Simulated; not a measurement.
**NH− (quartet): trial inputs and their diagnosis at distance N1–H2 = 1.074 Å**

1 input is run for NH− (quartet) as typed; the log has to tell whether the result can be used and what must change.

Computed with an electronic-structure code, Gaussian basis. Level: the settings change from run to run.

13 further runs of the same task are left out: 12 that didn't finish, 1 set aside as unsound or not needed. Runs told in other sessions of the task aren't counted.

## (1) What is computed

The geometry derives from a PBE0/def2-TZVPD stationary point (not a proven minimum). One bond is set to the value named and the two fragments are kept rigid.

2 atoms, charge -1, spin multiplicity 4.

Atoms are counted from 1 here; the program's logs count them from 0.

Bond lengths: N1–H2 1.074 Å.

## (2) Input 1

Input file in.yaml:

```yaml
crystal:
  periodic: [false, false, false]
  atoms:
    - {symbol: N, position_ang: [0.000000, 0.000000, 0.000000]}
    - {symbol: H, position_ang: [0.000000, 0.000000, 1.073600]}
basis:
  gaussian: {orbitals: STO-3G}
total_charge: -1
magnetization: {spin_polarized: true, initial_magnetization: 3}
hamiltonian: {xc: {name: B3LYP}, pseudopotentials: {relativity: none}}
correlation: {method: ccsd, electrons: outside_noble_gas}
accuracy: high
scf: {max_iter: 3}
output: {forces: true}
```

Command:

```bash
$ dft run in.yaml --threads 1 --pin off --events-out ev --progress --plain --max-ram 2393MiB
```

What it wrote:

```text
Error: invalid value for `basis.gaussian`: such a run doesn't read scf.max_iter; remove what it names
```

It took 0.03 s on 1 thread of AMD EPYC 7B13, shared host.

What is wrong: The run was refused. The input holds a key that the program doesn't read here. To mend it, remove it or spell it as the reference does.

## (3) How the runs ended

| input | level | ended | cause | time |
| --- | --- | --- | --- | --- |
| 1 | CCSD/STO-3G | refused | the input holds a key that the program doesn't read here | 0.03 s |

1 refused.
